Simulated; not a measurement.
The input (input.yaml):

```yaml
crystal:
  periodic: [false, false, false]
  atoms:
    - { symbol: Al, position_ang: [0.0, 0.0, 0.0] }
    - { symbol: H, position_ang: [1.104, 0.0, 1.3707] }
    - { symbol: F, position_ang: [1.8591, 0.0, 0.3402] }
    - { symbol: "N", position_ang: [-1.6627, 0.0, -0.96] }
    - { symbol: H, position_ang: [-2.3316, -0.8164, -0.8614] }
    - { symbol: H, position_ang: [-1.9118, 0.8164, -1.5886] }
basis:
  gaussian: { orbitals: def2-mTZVP }
hamiltonian:
  xc: b3lyp
relax:
  f_tol: 0.15
  max_steps: 25
  restrain:
    - { distance: [1, 2], at: 0.92, k: 30.0 }
    - { distance: [0, 1], at: 2.76, k: 30.0 }
    - { distance: [0, 2], at: 2.89, k: 30.0 }
```

Run as:

```bash
$ dft run input.yaml --threads 1 --pin off --max-ram 2048MiB --backend cpu --events-out ev --progress --plain --runs-dir out
```

Hardware: 1 thread of Intel(R) Xeon(R) Platinum 8488C (Sapphire Rapids), with other jobs on the host.

**Question.** Roughly how long does this run take, and how much memory?

**Answer.** 29 s, with a peak of 0.15 GiB, for 20 ionic steps.
